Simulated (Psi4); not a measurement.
**CH3O (SMILES [CH2]O) at UBHLYP/def2-TZVPP**

Aim: the vertical ionisation energy of CH3O at UBHLYP/def2-TZVPP, from 2 runs. 

Program for the calculation: Psi4 1.11.

## (1) The system as given

The species is CH3O (5 atoms), meant as a doublet with charge 0. SMILES: `[CH2]O`. Geometry: relaxed at PBE0-D4/def2-TZVP. This is one conformer, not always the lowest.

Bond lengths: C1–O2 1.357 Å, C1–H3 1.080 Å, C1–H4 1.084 Å, O2–H5 0.960 Å. Angles: C1–O2–H5 109.6°, O2–C1–H3 113.9°, O2–C1–H4 119.2°, H3–C1–H4 121.2°.

## (2) Energy and forces at UBHLYP/def2-TZVPP

Contents of ch3o.xyz:

```xyz
5
CH3O
C     -0.327200    -0.313600     0.020200
O      0.269400     0.900700     0.120200
H     -1.375200    -0.266500    -0.236200
H      0.274300    -1.179600    -0.230000
H      1.208500     0.785300     0.284400
```

Contents of job.py:

```python
import psi4

psi4.set_memory('1600 MB')
psi4.set_num_threads(1)
psi4.set_output_file('psi4.out', False)

with open('ch3o.xyz') as f:
    atoms = ''.join(f.readlines()[2:])
mol = psi4.geometry('0 2\n' + atoms + 'symmetry c1\nno_reorient\nno_com')

options = {'basis': 'def2-TZVPP', 'reference': 'uks', 'puream': True, 'e_convergence': 1e-09, 'd_convergence': 1e-08, 'scf_type': 'pk', 'dft_radial_points': 99, 'dft_spherical_points': 590, 'maxiter': 100}
psi4.set_options(options)

e, wfn = psi4.gradient("bhhlyp", molecule=mol, return_wfn=True)
psi4.oeprop(wfn, "MULLIKEN_CHARGES", "MAYER_INDICES", "DIPOLE", title="BHHLYP")
print('gradient / Eh bohr^-1')
print(e.np.round(6))
print(f'energy = {wfn.energy():.10f} Eh')
for k, v in sorted(psi4.core.scalar_variables().items()):
    print(f'{k:45s} {v:18.10f}')
```

Command:

```bash
$ python job.py
```

psi4.out:

```text
[...]
  Running in c1 symmetry.
[...]
  Nuclear repulsion =   35.444448525941397
[...]
  Multiplicity = 2
[...]
  Nalpha       = 9
  Nbeta        = 8
[...]
    Number of basis functions: 104
[...]
   @UKS iter   1:  -114.94757572402690   -4.67934e-01   4.69126e-03 ADIIS/DIIS
[...]
   @UKS iter  12:  -115.04904421987214   -1.07718e-11   5.55454e-09 DIIS
[...]
   @S^2 Observed:                7.557321672E-01
[...]
    Orbital Energies [Eh]
    ---------------------
    Alpha Occupied:
       1A    -19.714269     2A    -10.626846     3A     -1.201395
       4A     -0.775289     5A     -0.614040     6A     -0.530813
       7A     -0.491718     8A     -0.431510     9A     -0.242212
    Alpha Virtual:
      10A      0.058787    11A      0.112625    12A      0.154530
      13A      0.194184    14A      0.252214    15A      0.257363
      16A      0.302088    17A      0.393506    18A      0.431729
      19A      0.497587    20A      0.503218    21A      0.525899
      22A      0.544206    23A      0.576188    24A      0.643447
      25A      0.760926    26A      0.767182    27A      0.806570
[...]
  @UKS Final Energy:  -115.04904421987214
   => Energetics <=
    Nuclear Repulsion Energy =             35.4444485259413966
    One-Electron Energy =                -226.5059316754537520
    Two-Electron Energy =                  83.8385751914734527
    DFT Exchange-Correlation Energy =      -7.8261362618332386
    Empirical Dispersion Energy =           0.0000000000000000
    VV10 Nonlocal Energy =                  0.0000000000000000
    Total Energy =                       -115.0490442198721439
[...]
  -Total Gradient:
     Atom            X                  Y                   Z
    ------   -----------------  -----------------  -----------------
       1        0.002478758424     0.000991050341     0.002171185635
       2       -0.010437028946     0.007053873424    -0.001416332233
       3       -0.006669172772     0.000444937197    -0.001375737847
       4        0.003493823452    -0.005905949097    -0.001266467359
       5        0.011133326573    -0.002584075587     0.001887420834
[...]
 Multipole Moments:
 ------------------------------------------------------------------------------------
     Multipole            Electronic (a.u.)      Nuclear  (a.u.)        Total (a.u.)
 ------------------------------------------------------------------------------------
 L = 1.  Multiply by 2.5417464519 to convert [e a0] to [Debye]
 Dipole X            :         -0.0660007            0.5661619            0.5001613
 Dipole Y            :         -9.1455537            8.8121709           -0.3333828
 Dipole Z            :         -1.7715797            1.7026432           -0.0689364
 Magnitude           :                                                    0.6050270
[...]
  Mulliken Charges: (a.u.)
   Center  Symbol    Alpha    Beta     Spin     Total
       1     C     3.52904  2.56147  0.96757 -0.09051
       2     O     4.21451  4.10087  0.11364 -0.31538
       3     H     0.43101  0.46875 -0.03774  0.10024
       4     H     0.43637  0.47484 -0.03847  0.08879
       5     H     0.38907  0.39406 -0.00499  0.21687
   Total alpha =  9.00000, Total beta =  8.00000, Total charge = -0.00000
  Mayer Bond Indices:
  Total Bond Index:
[...]
```

On the terminal:

```text
gradient / Eh bohr^-1
[[ 0.002479  0.000991  0.002171]
 [-0.010437  0.007054 -0.001416]
 [-0.006669  0.000445 -0.001376]
 [ 0.003494 -0.005906 -0.001266]
 [ 0.011133 -0.002584  0.001887]]
energy = -115.0490442199 Eh
CURRENT ENERGY                                   -115.0490442199
CURRENT REFERENCE ENERGY                         -115.0490442199
DD SOLVATION ENERGY                                 0.0000000000
DFT FUNCTIONAL TOTAL ENERGY                      -115.0490442199
DFT TOTAL ENERGY                                 -115.0490442199
DFT VV10 ENERGY                                     0.0000000000
DFT XC ENERGY                                      -7.8261362618
GRID ELECTRONS ALPHA                                8.9999999791
GRID ELECTRONS BETA                                 7.9999999765
GRID ELECTRONS TOTAL                               16.9999999556
NUCLEAR REPULSION ENERGY                           35.4444485259
ONE-ELECTRON ENERGY                              -226.5059316755
PCM POLARIZATION ENERGY                             0.0000000000
PE ENERGY                                           0.0000000000
SCF ITERATION ENERGY                             -115.0490442199
SCF ITERATIONS                                     12.0000000000
SCF TOTAL ENERGY                                 -115.0490442199
TWO-ELECTRON ENERGY                                83.8385751915
XC GRID RADIAL POINTS                              99.0000000000
XC GRID SPHERICAL POINTS                          590.0000000000
XC GRID TOTAL POINTS                           281246.0000000000
```

It took 53 s on 1 thread of AMD EPYC 7R43 (Zen 3), shared host; peak memory 0.63 GiB.

## (3) The singlet cation: the energy at BHLYP/def2-TZVPP

Contents of calc.dat:

```
memory 1600 MB

molecule {
  1 1
  C     -0.327200    -0.313600     0.020200
  O      0.269400     0.900700     0.120200
  H     -1.375200    -0.266500    -0.236200
  H      0.274300    -1.179600    -0.230000
  H      1.208500     0.785300     0.284400
  symmetry c1
}

set basis def2-TZVPP
set puream true
set e_convergence 1e-09
set d_convergence 1e-08
set scf_type pk
set dft_radial_points 99
set dft_spherical_points 590

E, wfn = energy('bhhlyp', return_wfn=True)
oeprop(wfn, 'LOWDIN_CHARGES', 'QUADRUPOLE', 'DIPOLE')
print_variables()
```

Command:

```bash
$ psi4 -i calc.dat -o calc.out -n 1
```

calc.out:

```text
[...]
  Running in c1 symmetry.
[...]
  Nuclear repulsion =   35.444448525941397
[...]
  Multiplicity = 1
[...]
  Nalpha       = 8
  Nbeta        = 8
[...]
    Number of basis functions: 104
[...]
   @RKS iter   1:  -114.71342724898479   -2.33786e-01   3.06291e-03 ADIIS/DIIS
[...]
   @RKS iter  11:  -114.75003176134169   -3.04112e-12   2.95741e-09 DIIS
[...]
    Orbital Energies [Eh]
    ---------------------
    Doubly Occupied:
       1A    -20.076131     2A    -11.042286     3A     -1.536834
       4A     -1.102879     5A     -0.949554     6A     -0.870318
       7A     -0.785224     8A     -0.759900
[...]
  @RKS Final Energy:  -114.75003176134169
   => Energetics <=
    Nuclear Repulsion Energy =             35.4444485259413966
    One-Electron Energy =                -220.6496759644122676
    Two-Electron Energy =                  78.0865165535828964
    DFT Exchange-Correlation Energy =      -7.6313208764537093
    Empirical Dispersion Energy =           0.0000000000000000
    VV10 Nonlocal Energy =                  0.0000000000000000
    Total Energy =                       -114.7500317613416883
[...]
 Multipole Moments:
 ------------------------------------------------------------------------------------
     Multipole            Electronic (a.u.)      Nuclear  (a.u.)        Total (a.u.)
 ------------------------------------------------------------------------------------
 L = 1.  Multiply by 2.5417464519 to convert [e a0] to [Debye]
 Dipole X            :          0.1202389            0.0575651            0.1778040
 Dipole Y            :          0.3983556           -1.5213435           -1.1229879
 Dipole Z            :          0.2891299           -0.3498463           -0.0607164
 Magnitude           :                                                    1.1385968
 L = 2.  Multiply by 1.3450342976 to convert [e a0^2] to [Debye ang]
 Quadrupole XX       :        -20.3899278           16.5862830           -3.8036448
 Quadrupole XY       :        -10.9283214           12.3744007            1.4460792
[...]
```

It took 26 s on 1 thread of AMD EPYC 7R43 (Zen 3), shared host; peak memory 0.63 GiB.

## (4) Summary of results

Level: UBHLYP/def2-TZVPP.

| quantity | value |
| --- | --- |
| doublet CH3O: total energy | -115.04904 Eh |
| doublet CH3O: dipole moment | 1.54 D |
| doublet CH3O: HOMO energy (highest over α and β) | -6.59 eV |
| doublet CH3O: LUMO energy (lowest over α and β) | 0.60 eV |
| doublet CH3O: ⟨S²⟩ | 0.756 |
| doublet CH3O: largest force on an atom | 0.652 eV/Å |
| singlet cation: total energy | -114.75003 Eh |
| singlet cation: HOMO energy | -20.68 eV |
| singlet cation: LUMO energy | -9.65 eV |
| singlet cation: HOMO–LUMO gap | 11.03 eV |
| vertical ionisation energy (to the singlet cation) | 8.137 eV |

**Reading.** The vertical ionisation energy comes to 8.14 eV (785 kJ/mol). The largest force (doublet CH3O) is 0.65 eV/Å: the shape isn't a stationary point for this species at this level. Mulliken charges (doublet CH3O) run from -0.32 on O2 to +0.22 on H5.
